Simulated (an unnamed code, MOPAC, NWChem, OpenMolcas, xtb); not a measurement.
**[CF3]− (SMILES F[C-](F)F): methods side by side**

[CF3]−, singlet, SMILES `F[C-](F)F`. Each level relaxes the structure for itself.

Each level gives the highest harmonic wavenumber at each level's own minimum (cm⁻¹). The values are calculated.

```json
{"level": "GFN1-xTB", "kind": "semi-empirical", "program": "xtb", "value (cm⁻¹)": "1036"}
{"level": "PM6-D3", "kind": "semi-empirical", "program": "MOPAC", "value (cm⁻¹)": "1091"}
{"level": "PM6-DH+", "kind": "semi-empirical", "program": "MOPAC", "value (cm⁻¹)": "1092"}
{"level": "PM6-ORG", "kind": "semi-empirical", "program": "MOPAC", "value (cm⁻¹)": "1130"}
{"level": "HF/3-21G", "kind": "Hartree–Fock", "program": "NWChem", "value (cm⁻¹)": "1135"}
{"level": "HF/6-31G* (Cartesian functions)", "kind": "Hartree–Fock", "program": "OpenMolcas", "value (cm⁻¹)": "1155"}
{"level": "HF/cc-pVTZ", "kind": "Hartree–Fock", "program": "OpenMolcas", "value (cm⁻¹)": "1141"}
{"level": "PBE0/def2-SVP", "kind": "global hybrid", "program": "NWChem", "value (cm⁻¹)": "1073"}
{"level": "PBE0-D4/def2-TZVPD", "kind": "global hybrid", "program": "unnamed code", "value (cm⁻¹)": "980"}
```

Harmonic and unscaled. Sets without diffuse functions describe the anion poorly. The values span 980 to 1155 cm⁻¹.

Time and hardware (inputs of 4 atoms): OpenMolcas (2 runs), 26 s to 2.4 min each on one thread. Some hosts were shared.
